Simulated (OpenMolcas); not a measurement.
# BCl (SMILES [B]Cl): a chain of runs

Aim: the energy (singlet BCl, HF/ANO-R0), then the energy (singlet BCl, CASSCF(8,7)/ANO-R1), then the energy (singlet BCl, CASPT2(8,7)/ANO-R1), then a single-point energy (doublet BCl+, CASPT2(7,7)/ANO-R1) of BCl. 

Program for the calculation: OpenMolcas 26.06.

## 1. The structure to begin with

The species is BCl (2 atoms), meant as a singlet with charge 0. SMILES: `[B]Cl`. The shape is that of a GFN2-xTB optimisation.

Bond lengths: B1–Cl2 1.579 Å.

## 2. A single-point energy at HF/ANO-R0 (sfX2C) (run 1)

File step1.input:

```
&gateway
coord
2
angstrom
B        0.000000       0.000000       0.000000
Cl       0.000000       0.000000       1.578530
basis = ANO-R0
group = NoSym
&seward
&scf
prorbitals = 1 1
```

Started as:

```console
$ export MOLCAS_MEM=1860
$ pymolcas step1.input > step1.log
```

Standard output:

```text
--- Start Module: gateway ---
[...]
--- Stop Module: gateway /rc=_RC_ALL_IS_WELL_ ---
--- Start Module: seward ---
[...]
      Basis functions           14
--- Stop Module: seward /rc=_RC_ALL_IS_WELL_ ---
--- Start Module: scf ---
[...]
       Convergence after   9 Iterations
[...]
::    Total SCF energy                               -485.4491615915
[...]
      Total spin, S                                     0.0000000000
[...]
      Total electronic charge=   22.000000
      Total            charge=   -0.000000
[...]
      Dipole Moment (debye):
      Origin of the operator (angstrom)=    0.0000    0.0000    1.2006
                   X= -7.6955E-14               Y= -5.5502E-15               Z=  1.8826E+00           Total=  1.8826E+00
      Quadrupole Moment (debye*angstrom):
[...]
--- Stop Module: scf /rc=_RC_ALL_IS_WELL_ ---
[...]
```

Wall time 1.6 s (1 thread of Arm Neoverse V2, shared host); peak memory 0.37 GiB.

## 3. A single-point energy at CASSCF(8,7)/ANO-R1 (sfX2C, RICD fitting) (run 2)

File step2.inp:

```
&GATEWAY
 Coord
 2
 angstrom
 B        0.000000       0.000000       0.000000
 Cl       0.000000       0.000000       1.578530
 Basis
 ANO-R0
 Group
 NoSym

&SEWARD

&RASSCF
 FileOrb
 $CurrDir/step1.ScfOrb
 Spin
 1
 Nactel
 8 0 0
 Inactive
 7
 Ras2
 7
 OrbListing
 Nothing
>>> COPY $Project.RunFile RUNFIL1
>>> COPY $Project.RasOrb INPORB

&GATEWAY
 Coord
 2
 angstrom
 B        0.000000       0.000000       0.000000
 Cl       0.000000       0.000000       1.578530
 Basis
 ANO-R1
 Group
 NoSym
 RICD

&SEWARD
>>> COPY $Project.RunFile RUNFIL2

&EXPBAS

&RASSCF
 FileOrb
 $Project.ExpOrb
 Spin
 1
 Nactel
 8 0 0
 Inactive
 7
 Ras2
 7
 OrbListing
 Nothing
 OrbAppear
 Compact
```

Started as:

```console
$ export MOLCAS_MEM=1860
$ pymolcas step2.inp > step2.log
```

Standard output:

```text
--- Start Module: gateway ---
[...]
--- Stop Module: gateway /rc=_RC_ALL_IS_WELL_ ---
[...]
      Basis functions           14
[...]
      Number of active orbitals                  7
[...]
      Spin quantum number                      0.0
[...]
      Active orbitals                            7
[...]
      Number of CSFs                           490
[...]
      Number of root(s) required                 1
[...]
      Convergence after  8 iterations
[...]
      printout of CI-coefficients larger than  0.05 for root  1
      energy=    -485.507974
      conf/sym  1111111     Coeff  Weight
             1  2222000  -0.96111 0.92372
             3  2220200   0.15776 0.02489
             6  2220020   0.15776 0.02489
           191  2uu2dd0   0.05621 0.00316
      Natural orbitals and occupation numbers for root  1
      sym 1:   1.986949   1.982433   1.982433   1.891661   0.069109   0.069109   0.018307
      ************************************************************************************************************************
      *                                                    Final results                                                     *
[...]
::    RASSCF root number  1 Total energy:   -485.50797417
[...]
      Basis functions           32
[...]
--- Start Module: expbas ---
[...]
--- Stop Module: expbas /rc=_RC_ALL_IS_WELL_ ---
--- Start Module: rasscf ---
[...]
      Convergence after 15 iterations
[...]
      Natural orbitals and occupation numbers for root  1
      sym 1:   1.983197   1.988907   1.988907   1.889985   0.064984   0.064984   0.019037
      ************************************************************************************************************************
      *                                                    Final results                                                     *
[...]
::    RASSCF root number  1 Total energy:   -485.61564207
[...]
      Total electronic charge=   22.000000
      Total            charge=   -0.000000
[...]
      Dipole Moment (debye):
      Origin of the operator (angstrom)=    0.0000    0.0000    1.2006
                   X=  1.1921E-13               Y=  1.6101E-13               Z=  2.3267E+00           Total=  2.3267E+00
      Quadrupole Moment (debye*angstrom):
[...]
--- Stop Module: rasscf /rc=_RC_ALL_IS_WELL_ ---
[...]
```

Run time: 4.5 s. Hardware: 1 thread of Arm Neoverse V2, shared host; peak memory 0.37 GiB.

Run 3 isn't shown in full; the table further down has it.

## 4. The doublet cation: the energy at CASPT2(7,7)/ANO-R1 (sfX2C, RICD fitting, ipea shift 0.25 Eh, pt2 variant SS) (run 4)

File step4.inp:

```
>>> EXPORT MOLCAS_PRINT=2
&GATEWAY
COORD
2
angstrom
B        0.000000       0.000000       0.000000
Cl       0.000000       0.000000       1.578530
BASIS=ANO-R1
GROUP=NoSym
RICD
&SEWARD
&RASSCF
FILEORB=$CurrDir/step2.RasOrb
SPIN=2
NACTEL=7 0 0
INACTIVE=7
RAS2=7
ORBLISTING=Nothing
ORBAPPEAR=Compact
&CASPT2
IMAGINARY=0.2
```

Started as:

```console
$ export MOLCAS_MEM=1860
$ pymolcas step4.inp > step4.log
```

Standard output:

```text
--- Start Module: gateway ---
[...]
--- Stop Module: gateway /rc=_RC_ALL_IS_WELL_ ---
[...]
      Basis functions           32
[...]
--- Start Module: rasscf ---
[...]
      Number of active orbitals                  7
[...]
      Spin quantum number                      0.5
[...]
      Active orbitals                            7
[...]
      Number of CSFs                           784
[...]
      Number of root(s) required                 1
[...]
      Convergence after 14 iterations
[...]
      printout of CI-coefficients larger than  0.05 for root  1
      energy=    -485.315474
      conf/sym  1111111     Coeff  Weight
             1  222u000  -0.97697 0.95447
            80  220u200  -0.06943 0.00482
            91  2uduud0  -0.05325 0.00284
           110  202u020  -0.06943 0.00482
           125  022u200  -0.05423 0.00294
           128  022u020  -0.05423 0.00294
[...]
      Natural orbitals and occupation numbers for root  1
      sym 1:   1.965479   1.972110   1.972110   1.000699   0.032879   0.032879   0.023845
      ************************************************************************************************************************
      *                                                    Final results                                                     *
[...]
::    RASSCF root number  1 Total energy:   -485.31547378
[...]
      Total electronic charge=   21.000000
      Total            charge=    1.000000
[...]
      Dipole Moment (debye):
      Origin of the operator (angstrom)=    0.0000    0.0000    1.2006
                   X= -1.2074E-11               Y= -1.0031E-11               Z= -2.6709E+00           Total=  2.6709E+00
      Center of Charge (angstrom)
[...]
--- Stop Module: rasscf /rc=_RC_ALL_IS_WELL_ ---
[...]
--- Start Module: caspt2 ---
[...]
      E2 (Variational):          -0.1156674290
      Total energy:            -485.4311412091
[...]
      Reference weight:           0.95593
[...]
::    CASPT2 Root  1     Total energy:   -485.43114121
[...]
--- Stop Module: caspt2 /rc=_RC_ALL_IS_WELL_ ---
[...]
```

Run time: 3 s. Hardware: 1 thread of Arm Neoverse V2, shared host; peak memory 0.082 GiB.

## 5. All runs side by side

```
run                                                                         level  integral approximation      active rule  partner  energy (Eh)  dipole moment (D) of the reference  wall time
  1                                                             HF/ANO-R0 (sfX2C)                    none                –     base  -485.449162                                1.88      1.6 s
  2                                      CASSCF(8,7)/ANO-R1 (sfX2C, RICD fitting)                    RICD  frontier window     base  -485.615642                                2.33      4.5 s
  3  CASPT2(8,7)/ANO-R1 (sfX2C, RICD fitting, ipea shift 0.25 Eh, pt2 variant SS)                    RICD  frontier window     base  -485.775071                                2.33      2.6 s
  4  CASPT2(7,7)/ANO-R1 (sfX2C, RICD fitting, ipea shift 0.25 Eh, pt2 variant SS)                    RICD  frontier window   cation  -485.431141                                   –        3 s
```

## 6. Outcome

```
                                          quantity          value
                      doublet cation: total energy  -485.43114 Eh
vertical ionisation energy (to the doublet cation)       9.359 eV
```

In words: Removing an electron at fixed nuclei costs 9.36 eV (903 kJ/mol). In run 1 the basis is minimal, so the values are rough. All runs together took 12 s, the longest 4.5 s.
